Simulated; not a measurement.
# BH2OP: rigid scan of one bond length from a Python script

How does the energy of BH2OP change as one bond is stretched? Wanted for BH2OP: a rigid scan of one bond length. SMILES: B1OP1.

Computed with the Python package of the program. Level of theory: PBE0+D4/cc-pVDZ.

## (1) The structure

Bond lengths: B1–O2 1.504 Å, B1–P3 2.018 Å, O2–P3 1.680 Å, B1–H4 1.143 Å, P3–H5 1.481 Å. Angles: B1–O2–P3 78.4°, O2–B1–P3 54.7°, O2–B1–H4 146.5°, P3–B1–H4 134.2°, B1–P3–O2 46.9°, B1–P3–H5 90.5°, O2–P3–H5 94.0°.

bh2op.xyz, read by the script:

```xyz
5

B    -0.29640   -0.80040   -0.11930
O    -0.74850    0.31530    0.78150
P     0.23110    1.13820   -0.30800
H    -0.60900   -1.61650   -0.85610
H     1.47270    0.88980    0.46050
```

## (2) Script

bh2op_scan.py

```python
"""Potential curve of BH2OP along one bond."""

import dft as az
import matplotlib.pyplot as plt
import numpy as np

BASIS_SET = "cc-pVDZ"
XC = "PBE0"
VDW = "d4"

bh2op = az.Crystal.molecule_from_extxyz("bh2op.xyz")

symbols = [site.symbol for site in bh2op.cartesian_sites]
start = np.array([site.position_ang for site in bh2op.cartesian_sites])
axis = (start[4] - start[2]) / np.linalg.norm(start[4] - start[2])
moving = [4]
lengths, energies = [1.303, 1.363, 1.422, 1.481, 1.54, 1.6, 1.659, 1.748], []
for length in lengths:
    xyz = start.copy()
    xyz[moving] += (length - np.linalg.norm(start[4] - start[2])) * axis
    point = az.Crystal.molecule()
    for symbol, place in zip(symbols, xyz):
        point = point.atom(symbol, place.tolist())
    calculation = point.calculation()
    calculation = calculation.basis(gaussian=BASIS_SET)
    calculation = calculation.functional(XC, dispersion=VDW)
    summary = calculation.run(threads=1).report
    energies.append(summary["free_energy_ev"])
    print(f"r = {length:6.3f} A  E = {energies[-1]:.5f} eV  <S^2> = {abs(summary['mean_field']['state']['spin_squared']):.3f}")

# quartic fit about the minimum
fit = np.polynomial.Polynomial.fit(lengths, np.array(energies) - min(energies), 4).convert()
roots = [r.real for r in fit.deriv().roots() if abs(r.imag) < 1e-9 and fit.deriv(2)(r.real) > 0]
r_e = min(roots, key=lambda r: abs(r - lengths[int(np.argmin(energies))]))
print(f"minimum of the fit at {r_e:.4f} A, force constant {fit.deriv(2)(r_e):.2f} eV/A^2")
plt.figure(figsize=(4.5, 3))
plt.plot(lengths, np.array(energies) - min(energies), "o-")
plt.xlabel("bond length (A)")
plt.ylabel("E - E(min) (eV)")
plt.tight_layout()
plt.savefig("scan.png", dpi=100)
```

## (3) The calls as engine input

The engine receives this input (first run):

```yaml
crystal:
  periodic: [false, false, false]
  atoms:
    - { symbol: B, position_ang: [-0.2964, -0.8004, -0.1193] }
    - { symbol: O, position_ang: [-0.7485, 0.3153, 0.7815] }
    - { symbol: P, position_ang: [0.2311, 1.1382, -0.308] }
    - { symbol: H, position_ang: [-0.609, -1.6165, -0.8561] }
    - { symbol: H, position_ang: [1.3233476856981659, 0.9196800860764945, 0.3680569800733252] }
basis:
  gaussian:
    orbitals: cc-pVDZ
hamiltonian:
  xc: pbe0
  dispersion: d4
```

## (4) Launch

Launch:

```
$ python bh2op_scan.py
```

What it wrote:

```text
r =  1.303 A  E = -12036.17640 eV  <S^2> = 0.000
r =  1.363 A  E = -12036.35245 eV  <S^2> = 0.000
r =  1.422 A  E = -12036.42579 eV  <S^2> = 0.000
r =  1.481 A  E = -12036.42438 eV  <S^2> = 0.000
r =  1.540 A  E = -12036.36705 eV  <S^2> = 0.000
r =  1.600 A  E = -12036.26655 eV  <S^2> = 0.000
r =  1.659 A  E = -12036.13781 eV  <S^2> = 0.000
r =  1.748 A  E = -12035.90665 eV  <S^2> = 0.000
minimum of the fit at 1.4495 A, force constant 18.87 eV/A^2
```

Run time: 9 s. Hardware: 1 thread of Arm Neoverse V2, shared host; peak memory 0.2 GiB.

## (5) Inputs of later runs

The engine's inputs for some of the other runs:

Run 2, against run 1:

```diff
@@ -8 +8 @@
-    - { symbol: H, position_ang: [1.3233476856981659, 0.9196800860764945, 0.3680569800733252] }
+    - { symbol: H, position_ang: [1.3736430511178819, 0.9096177723117898, 0.3991877696392496] }
```

Run 3, against run 1:

```diff
@@ -8 +8 @@
-    - { symbol: H, position_ang: [1.3233476856981659, 0.9196800860764945, 0.3680569800733252] }
+    - { symbol: H, position_ang: [1.4231001604472693, 0.8997231637764967, 0.42979971271240863] }
```

Run 6, against run 1:

```diff
@@ -8 +8 @@
-    - { symbol: H, position_ang: [1.3233476856981659, 0.9196800860764945, 0.3680569800733252] }
+    - { symbol: H, position_ang: [1.5723097445257601, 0.8698716329412058, 0.5221543884246511] }
```

## (6) Run by run

One row for each of the 8 runs:

```csv
run,distance (Å),energy from run 3 (eV),SCF cycles,CPU time (s)
1,1.30,0.2494,15,0.89
2,1.36,0.0733,15,0.92
3,1.42,0.0000,17,0.95
4,1.48,0.0014,17,0.95
5,1.54,0.0587,17,0.96
6,1.60,0.1592,17,0.95
7,1.66,0.2880,17,0.94
8,1.75,0.5191,17,0.95
```

## (7) What came out

```
                        quantity     value
bond length at the fit's minimum  1.4495 Å
                   runs compared         8
                 range of energy  0.519 eV
      lowest point, distance (Å)      1.42
```

**Reading.** The curve has its lowest point inside the range, at 1.42. The ends stand 0.249 and 0.519 eV above it. Notes:
- The rest of the molecule is held rigid at a force-field or estimated start geometry, and the basis set is modest; single-reference methods fail as a bond breaks.
- The orbitals are restricted, so S² is zero by construction.
